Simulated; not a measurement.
## A small benchmark: atomisation enthalpy at 298 K

8 molecules, all hydrocarbons; the atomisation enthalpy at 298 K in kJ/mol, computed less measured. Shapes, held fixed at every level: PBE0-D4/def2-TZVP. Flexible molecules stand in one conformer, not always the lowest. Thermal terms are harmonic and unscaled (PBE0-D4/def2-TZVP); the spin-orbit lowering of the free atoms is taken from their spectra. Programs: an electronic-structure code. Measured values: Active Thermochemical Tables, CRC Handbook of Chemistry and Physics.

Levels: A = HF/def2-SVP; B = B3LYP-D4/def2-TZVPP; C = B2PLYP/def2-TZVPP; D = CCSD(T)/CBS estimate.

| molecule | from tabulated heats | A | B | C | D |
| --- | --- | --- | --- | --- | --- |
| CH3 (methyl radical) | 1224 | -265 | +11 | -5 | -1 |
| C3H6 (SMILES C=CC) | 3438 | -826 | +6 | -29 | -7 |
| C3H6 (cyclopropane) | 3405 | -829 | -2 | -32 | -10 |
| C4H8 (1-butene) | 4612 | -1106 | +4 | -43 | -10 |
| C4H8 (cyclobutane) | 4584 | -1112 | -5 | -48 | -9 |
| C5H8 (SMILES C=CCC=C) | 5223 | -1283 | +4 | -50 | -16 |
| C4H10 (butane) | 5173 | -1209 | +2 | -51 | -6 |
| C6H10 (SMILES CC1CC=CC1) | 6467 | -1564 | -1 | -64 | -10 |

Q: Which level does best on this set, which worst, and which err to one side?

A: 
```tsv
level	kind	mean error	mean absolute error	worst case
HF/def2-SVP	Hartree–Fock	-1024.2	1024.2	C6H10
B3LYP-D4/def2-TZVPP	global hybrid	+2.4	4.4	CH3
B2PLYP/def2-TZVPP	double hybrid	-40.2	40.2	C6H10
CCSD(T)/CBS estimate	coupled cluster or CI	-8.6	8.6	C5H8
```

On this set B3LYP-D4/def2-TZVPP has the smallest mean absolute error and HF/def2-SVP the largest. HF/def2-SVP is too low in 8 of 8; B2PLYP/def2-TZVPP is too low in 8 of 8; CCSD(T)/CBS estimate is too low in 8 of 8. The CCSD(T) estimate runs low because cores are frozen (4 to 5 kJ/mol a carbon) and zero-point terms are unscaled, so a functional's lead of this size is partly cancellation. Heats of the atoms come from ATcT where it has them. The levels differ in basis as well as in method. The tabulated value of C6H10 is in doubt (older tables, estimates, or at odds with other calculations) and kept here. Over the 7 molecules whose values aren't doubted the mean absolute errors are A 947.1; B 4.9; C 36.9; D 8.4. For HF/def2-SVP and B2PLYP/def2-TZVPP the error tends to grow with the atomisation enthalpy. Hartree–Fock lacks correlation and underbinds. Open shells run unrestricted. The CBS estimate extrapolates MP2 from def2-TZVPP and def2-QZVPP and adds CCSD(T) − MP2 in the triple-zeta set, cores frozen. The set is small.

Run times: 32 of the runs behind this (inputs of 4 to 16 atoms) took 0.4 s to 3.1 min of wall time each (median 3.4 s), on 2 to 4 threads of AMD EPYC 7R13 or AMD EPYC 7R43 (where recorded), plus one NVIDIA H100 GPU for 4 of the runs. Among them: CCSD(T)/def2-SVP single point (8 runs), 0.4 to 5.5 s each on 2 to 4 threads, plus one NVIDIA H100 GPU for one of the runs; B3LYP-D4/def2-TZVPP single point (8 runs), 0.45 to 5.5 s each on 2 to 4 threads, plus one NVIDIA H100 GPU for one of the runs; PBE0-D4/def2-TZVP vibrational analysis (8 runs), 3.1 s to 3.1 min each on 2 to 4 threads, plus one NVIDIA H100 GPU for one of the runs. The times give a sense of scale, and aren't a controlled comparison. Some hosts and some GPUs were shared, so the times are rough. The program was a development build.
